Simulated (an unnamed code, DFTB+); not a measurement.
# Loss of NH3: C3H9N → C3H6 + NH3

Species: C3H9N (isopropylamine) `CC(C)N`, singlet; C3H6 (propene) `C=CC`, singlet; NH3 `N`, singlet. 

Shapes, held fixed at every level: PBE0-D4/def2-TZVP. Flexible molecules stand in one conformer, not always the lowest. Programs: unnamed code, DFTB+ 25.1. The zero-point and thermal change to 298 K, harmonic and unscaled (PBE0-D4/def2-TZVP), is -11.5 kJ/mol.

Problem. Estimate the reaction enthalpy at 298 K.

Solution. From tabulated heats of formation (Active Thermochemical Tables, CRC Handbook of Chemistry and Physics), ΔH(298 K) = +58.5 kJ/mol. Nearest: CCSD(T)/CBS estimate (+2.5); farthest: SPW92/def2-TZVPP (+44.6). 3 of 8 levels lie within 10 kJ/mol. The CBS estimate extrapolates MP2 from def2-TZVPP and def2-QZVPP and adds CCSD(T) − MP2 in the triple-zeta set, cores frozen. Core time is wall time times threads, on shared x86 and Arm servers, and rough.

```tsv
level	kind	ΔH (kJ/mol)	computed − measured	core time (all species)
DFTB3-D3(BJ)	semi-empirical	+75.3	+16.8	–
SPW92/def2-TZVPP	LDA	+103.1	+44.6	6.1 s
B3LYP-D4/def2-TZVPP	global hybrid	+53.4	-5.1	18 s
PBE0-D4/def2-TZVPP	global hybrid	+75.2	+16.7	12 s
wB97X-V/def2-TZVPP	range-separated hybrid	+75.0	+16.5	33 s
CCSD(T)/def2-SVP	coupled cluster or CI	+77.0	+18.5	15 s
CCSD(T)/def2-TZVPP	coupled cluster or CI	+61.4	+2.9	7 min
CCSD(T)/CBS estimate	coupled cluster or CI	+61.0	+2.5	8.8 min
```

Timing: PBE0-D4/def2-TZVP vibrational analysis in the unnamed code (3 runs, 4 to 13 atoms), 7.5 s to 1.7 min each on 2 to 4 threads. Some hosts were shared, and the unnamed code was a development build.
